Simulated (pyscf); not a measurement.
Single points on ωB97X-D3(BJ)/def2-SVP structures (PySCF, gas phase).

Q: PBE/def2-TZVP puts the barrier of HO–Sb(OH)–OH (SMILES [OH][Sb]([OH])[OH]) + HF (SMILES F) -> HO–Sb(OH)–F (SMILES [OH][Sb]([OH])[F]) + H₂O (SMILES O) (four-centre exchange; singlet surface; O–Sb, F–H broken, F–Sb, H–O formed) at -31.6 kJ/mol and the reaction energy at -44.0 kJ/mol, from the separated reactants. What do B3LYP-D3(BJ)/def2-TZVP, PBE0-D3(BJ)/def2-TZVP, ωB97M-D3(BJ)/def2-TZVP give on the same structures?

A: B3LYP-D3(BJ): ΔE‡ = -20.7 kJ/mol, ΔE = -43.4 kJ/mol; PBE0-D3(BJ): ΔE‡ = -21.6 kJ/mol, ΔE = -40.0 kJ/mol; ωB97M-D3(BJ): ΔE‡ = -15.7 kJ/mol, ΔE = -43.1 kJ/mol. PBE's barrier lies under all of them, by 10.0 to 15.9 kJ/mol. Its reaction energy lies within 4.0 kJ/mol of all of them. On the reactant side the descent ends in a bound adduct, 51.4 kJ/mol under the separated species and 34.3 kJ/mol under the saddle at ωB97X-D3(BJ)/def2-TZVP. On the product side the descent ends in a bound adduct, 44.2 kJ/mol under the separated species and 68.2 kJ/mol under the saddle at ωB97X-D3(BJ)/def2-TZVP. At PBE, B3LYP-D3(BJ), PBE0-D3(BJ), ωB97M-D3(BJ) the saddle lies under the separated reactants, which points to a path from their complex (located at ωB97X-D3(BJ) alone). This is the saddle that the search found; another between the same sides may lie lower. Elements past Kr carry the def2 core potentials, without spin-orbit coupling.
